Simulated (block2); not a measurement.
# [CF3]− (SMILES F[C-](F)F) at DMRG/STO-6G

What is the energy change on altering one bond length of [CF3]− at DMRG/STO-6G? 

Program for the calculation: block2 0.5.4.

4 further runs of the same task are left out: 1 that didn't finish, 3 set aside as unsound or not needed.

## (1) The system as given

[CF3]− has 4 atoms, charge -1, and is taken as a singlet. As SMILES, `F[C-](F)F`. The shape is that of a PBE0-D4/def2-TZVPD optimisation.

Bond lengths: F1–C2 1.420 Å, C2–F3 1.420 Å, C2–F4 1.420 Å. Angles: F1–C2–F3 100.0°, F1–C2–F4 100.0°, F3–C2–F4 100.0°.

## (2) The energy at DMRG/STO-6G

Input file make_fcidump.py:

```python
from pyscf import ao2mo, cc, dft, gto, mcscf, mp, scf
from pyscf.tools import fcidump

geom = """
F
C 1 1.41985
F 2 1.419903 1 100.02527
F 2 1.419646 1 100.02439 3 -102.16906
"""
mol = gto.M(
    atom=geom,
    basis="sto-6g",
    charge=-1,
    verbose=3,
    max_memory=2000,
)
print("nao                           : %d" % (mol.nao))
mf = scf.RHF(mol)
mf.conv_tol = 1e-10
mf.max_cycle = 200
mf.kernel()
if not mf.converged:
    mf = mf.newton().run(mf.mo_coeff, mf.mo_occ)
print(f"E(SCF)                        : {mf.e_tot:.10f}")
# MP2, CCSD and CCSD(T) with the same frozen core
ref = mf
pt = mp.MP2(ref, frozen=4).run()
mycc = cc.CCSD(ref, frozen=4)
mycc.max_cycle = 150
mycc.kernel()
print(f"MP2 total energy              : {pt.e_tot:.10f}")
if mycc.converged:
    print(f"CCSD total energy             : {mycc.e_tot:.10f}")
    print("CCSD(T) total energy          : %.10f" % (mycc.e_tot + mycc.ccsd_t()))
    print("T1 diagnostic                 : %.4f" % (mycc.get_t1_diagnostic()))
# a few density functionals on the same geometry and basis
ks = dft.RKS(mol, xc="pbe").set(conv_tol=1e-9, verbose=3).run()
if ks.converged:
    print("E(PBE)                        : %.8f" % (ks.e_tot))
ks = dft.RKS(mol, xc="wb97x").set(conv_tol=1e-9, verbose=3).run()
if ks.converged:
    print("E(wB97X)                      : %.8f" % (ks.e_tot))
ks = dft.RKS(mol, xc="tpssh").set(conv_tol=1e-9, verbose=3).run()
if ks.converged:
    print(f"E(TPSSh)                      : {ks.e_tot:.8f}")
ks = dft.RKS(mol, xc="r2scan").set(conv_tol=1e-9, verbose=3).run()
if ks.converged:
    print(f"E(r2SCAN)                     : {ks.e_tot:.8f}")
ks = dft.RKS(mol, xc="m06l").set(conv_tol=1e-9, verbose=3).run()
if ks.converged:
    print("E(M06-L)                      : %.8f" % (ks.e_tot))
# FCIDUMP for the DMRG program
cas = mcscf.CASCI(mf, 16, 26)
h1, ecore = cas.get_h1eff()
fcidump.from_integrals("FCIDUMP", h1, cas.get_h2eff(), 16, 26, nuc=ecore, ms=0)
# FCI check
ci = mcscf.CASCI(mf, 16, (13, 13))
ci.fix_spin_(ss=0)
ci.fcisolver.conv_tol = 1e-10
ci.fcisolver.max_cycle = 200
ci.kernel()
print("E(FCI)                        : %.10f" % (ci.e_tot))
```

Input file input.conf:

```
sym c1
orbitals FCIDUMP
nelec 26
spin 0
irrep 1
occ 2 2 2 2 2 2 2 2 2 2 2 2 2 0 0 0
cbias 0.2
schedule
0 100 1E-09 1E-04
4 200 1E-09 1E-05
8 200 1E-10 0.0
end
maxiter 14
sweep_tol 1E-06
gaopt default
mem 1g
num_thrds 1
prefix ./tmp
outputlevel 1
```

Launch:

```console
$ python make_fcidump.py && block2main input.conf
```

What it wrote:

```text
$ python make_fcidump.py
nao                           : 20
converged SCF energy = -334.471294393109
E(SCF)                        : -334.4712943931
E(RMP2) = -334.545987550577  E_corr = -0.0746931574672008
E(SCS-RMP2) = -334.553140609863  E_corr = -0.0818462167536529
E(CCSD) = -334.5685917861609  E_corr = -0.09729739305144681
MP2 total energy              : -334.5459875506
CCSD total energy             : -334.5685917862
CCSD(T) correction = -0.00297651469286702
CCSD(T) total energy          : -334.5715683009
T1 diagnostic                 : 0.0085
converged SCF energy = -335.436445700375
E(PBE)                        : -335.43644570
converged SCF energy = -335.745594157418
E(wB97X)                      : -335.74559416
converged SCF energy = -335.819873993575
E(TPSSh)                      : -335.81987399
converged SCF energy = -335.705124502972
E(r2SCAN)                     : -335.70512450
converged SCF energy = -335.879322276301
E(M06-L)                      : -335.87932228
CASCI E = -334.572331527924  E(CI) = -142.974747674111  S^2 = 0.0000000
E(FCI)                        : -334.5723315279

$ block2main input.conf

[... 31 lines left out ...]
integral sym error =            0
[... 15 lines left out ...]
Sweep =    0 | Direction =  forward | Bond dimension =  100 | Noise =  1.00e-04 | Dav threshold =  1.00e-09
Time elapsed =      1.568 | E =    -334.5617436044 | DW = 1.91654e-06

Sweep =    1 | Direction = backward | Bond dimension =  100 | Noise =  1.00e-04 | Dav threshold =  1.00e-09
Time elapsed =      3.831 | E =    -334.5721405742 | DE = -1.04e-02 | DW = 4.90754e-06

Sweep =    2 | Direction =  forward | Bond dimension =  100 | Noise =  1.00e-04 | Dav threshold =  1.00e-09
Time elapsed =      5.688 | E =    -334.5721755798 | DE = -3.50e-05 | DW = 1.39321e-05

Sweep =    3 | Direction = backward | Bond dimension =  100 | Noise =  1.00e-04 | Dav threshold =  1.00e-09
Time elapsed =      7.480 | E =    -334.5722429021 | DE = -6.73e-05 | DW = 5.36421e-06

Sweep =    4 | Direction =  forward | Bond dimension =  200 | Noise =  1.00e-05 | Dav threshold =  1.00e-09
Time elapsed =     12.090 | E =    -334.5723186219 | DE = -7.57e-05 | DW = 2.40443e-07

Sweep =    5 | Direction = backward | Bond dimension =  200 | Noise =  1.00e-05 | Dav threshold =  1.00e-09
Time elapsed =     19.315 | E =    -334.5723286416 | DE = -1.00e-05 | DW = 1.23591e-07

Sweep =    6 | Direction =  forward | Bond dimension =  200 | Noise =  1.00e-05 | Dav threshold =  1.00e-09
Time elapsed =     25.549 | E =    -334.5723290673 | DE = -4.26e-07 | DW = 5.95616e-07

Sweep =    7 | Direction = backward | Bond dimension =  200 | Noise =  1.00e-05 | Dav threshold =  1.00e-09
Time elapsed =     32.194 | E =    -334.5723295985 | DE = -5.31e-07 | DW = 1.31954e-07

Sweep =    8 | Direction =  forward | Bond dimension =  200 | Noise =  0.00e+00 | Dav threshold =  1.00e-10
Time elapsed =     39.873 | E =    -334.5723297424 | DE = -1.44e-07 | DW = 1.05582e-07

Final canonical form =  LLLLLLLLLLLLLLLC 14
DMRG Energy = -334.572329742364104
```

Wall time 74 s (1 thread of Arm Neoverse V1, shared host); peak memory 0.3 GiB.

## (3) The distorted shape: a single-point energy at DMRG/STO-6G

Input file integrals.py:

```python
from pyscf import ao2mo, cc, dft, gto, mcscf, mp, scf
from pyscf.tools import fcidump

mol = gto.M(atom="""
F     -1.332641     0.178892     0.215614
C     -0.177241     0.039592    -0.597786
F      0.670200    -1.034400     0.293700
F      0.508159     1.236192    -0.260486
""", basis="sto-6g", charge=-1, verbose=4)
print("basis functions: %d" % (mol.nao))
mf = scf.RHF(mol)
mf.conv_tol = 1e-10
mf.max_cycle = 200
mf.kernel()
if not mf.converged:
    mf = mf.newton().run(mf.mo_coeff, mf.mo_occ)
print(f"SCF energy: {mf.e_tot:.10f}")
# MP2, CCSD and CCSD(T) with the same frozen core
ref = mf
pt = mp.MP2(ref, frozen=4).run()
mycc = cc.CCSD(ref, frozen=4)
mycc.max_cycle = 150
mycc.kernel()
print("E(MP2): %.10f" % (pt.e_tot))
if mycc.converged:
    print(f"E(CCSD): {mycc.e_tot:.10f}")
    print("CCSD(T) total energy: %.10f" % (mycc.e_tot + mycc.ccsd_t()))
    print(f"T1: {mycc.get_t1_diagnostic():.4f}")
# a few density functionals on the same geometry and basis
ks = dft.RKS(mol, xc="pbe").set(conv_tol=1e-9, verbose=3).run()
if ks.converged:
    print("E(PBE): %.8f" % (ks.e_tot))
ks = dft.RKS(mol, xc="wb97x").set(conv_tol=1e-9, verbose=3).run()
if ks.converged:
    print(f"E(wB97X): {ks.e_tot:.8f}")
ks = dft.RKS(mol, xc="tpssh").set(conv_tol=1e-9, verbose=3).run()
if ks.converged:
    print("E(TPSSh): %.8f" % (ks.e_tot))
ks = dft.RKS(mol, xc="r2scan").set(conv_tol=1e-9, verbose=3).run()
if ks.converged:
    print("E(r2SCAN): %.8f" % (ks.e_tot))
ks = dft.RKS(mol, xc="m06l").set(conv_tol=1e-9, verbose=3).run()
if ks.converged:
    print("E(M06-L): %.8f" % (ks.e_tot))
# CCSD natural orbitals
occ_no, mo = mcscf.addons.make_natural_orbitals(cc.CCSD(mf, frozen=4).run())
mf.mo_coeff = mo
# FCIDUMP for the DMRG program
cas = mcscf.CASCI(mf, 16, 26)
h1, ecore = cas.get_h1eff()
fcidump.from_integrals("FCIDUMP", h1, cas.get_h2eff(), 16, 26, nuc=ecore, ms=0)
# FCI check
ci = mcscf.CASCI(mf, 16, (13, 13))
ci.fix_spin_(ss=0)
ci.fcisolver.conv_tol = 1e-10
ci.fcisolver.max_cycle = 200
ci.kernel()
print("E(FCI): %.10f" % (ci.e_tot))
```

Input file block.conf:

```
sym c1
orbitals FCIDUMP
nelec 26
spin 0
irrep 1
occ 2 2 2 2 2 2 2 2 2 2 2 2 2 0 0 0
cbias 0.3
schedule
0 150 1E-08 1E-04
2 200 1E-08 1E-05
4 200 1E-09 0.0
end
maxiter 10
sweep_tol 1E-06
fiedler
mem 2g
num_thrds 1
prefix ./tmp
outputlevel 1
onepdm
```

Launch:

```console
$ python integrals.py && block2main block.conf
```

What it wrote:

```text
$ python integrals.py

[INPUT] verbose = 4
[INPUT] num. atoms = 4
[INPUT] num. electrons = 34
[INPUT] charge = -1
[INPUT] spin (= nelec alpha-beta = 2S) = 0
[INPUT] symmetry False subgroup None
[INPUT] Mole.unit = angstrom
[INPUT] Symbol           X                Y                Z      unit          X                Y                Z       unit  Magmom
[INPUT]  1 F     -1.332641000000   0.178892000000   0.215614000000 AA   -2.518326512367   0.338056885876   0.407451408622 Bohr   0.0
[INPUT]  2 C     -0.177241000000   0.039592000000  -0.597786000000 AA   -0.334936948044   0.074818036724  -1.129651821099 Bohr   0.0
[INPUT]  3 F      0.670200000000  -1.034400000000   0.293700000000 AA    1.266494448684  -1.954732703250   0.555012562785 Bohr   0.0
[INPUT]  4 F      0.508159000000   1.236192000000  -0.260486000000 AA    0.960281337733   2.336064317378  -0.492247199283 Bohr   0.0

nuclear repulsion = 114.046192832553
number of shells = 12
number of NR pGTOs = 120
number of NR cGTOs = 20
basis = sto-6g
ecp = {}
CPU time:         0.56
basis functions: 20

[... 41 lines left out ...]
converged SCF energy = -334.443932848993
[... 23 lines left out ...]
Init t2, MP2 energy = -334.528839358028  E_corr(MP2) -0.0849065090349011
[... 16 lines left out ...]
CCSD(T) total energy: -334.5595422157
[... 21 lines left out ...]
converged SCF energy = -335.735500489406
[... 21 lines left out ...]
converged SCF energy = -335.700657184713
[... 25 lines left out ...]
Init t2, MP2 energy = -334.528839358028  E_corr(MP2) -0.0849065090349011
[... 26 lines left out ...]
sorting_mo_energy = False
[... 53 lines left out ...]
integral sym error =            0
[... 31 lines left out ...]
DMRG Energy = -334.560493114095379
[... 21 lines left out ...]
Expectation | Direction = backward | BRA bond dimension =  200 | KET bond dimension =  200
Time elapsed =      0.381
NPDM Sorting | Nsites =    16 | Nmaxops =  2 | DotSite = 2 | SymbolFree = T | Compressed = T | LowMem = F | Mem = 2.00 KB
Ttotal =      0.000

DMRG OCC =   2.000 2.000 2.000 1.999 1.998 1.998 1.997 1.996 1.995 1.986 1.968 1.966 1.937 0.077 0.044 0.041
```

Run time: 67 s. Hardware: 1 thread of Arm Neoverse V1, shared host; peak memory 0.29 GiB.

## (4) What came out

Level: DMRG/STO-6G, 4 core orbitals frozen.

```
                                                         quantity          value
                                 run 1, DMRG/STO-6G: total energy  -334.57233 Eh
               run 1, DMRG/STO-6G: T1 diagnostic of the CCSD step          0.009
                                    distorted shape: total energy  -334.56049 Eh
                  distorted shape: T1 diagnostic of the CCSD step          0.011
energy change with the C2–F3 bond stretched from 1.420 to 1.633 Å       0.322 eV
```

What this shows: With the C2–F3 bond stretched from 1.420 to 1.633 Å the energy rises by 0.32 eV (7.4 kcal/mol). The first shape isn't relaxed at this level, so the change isn't measured from a minimum. The minimal basis adds a large error of its own.
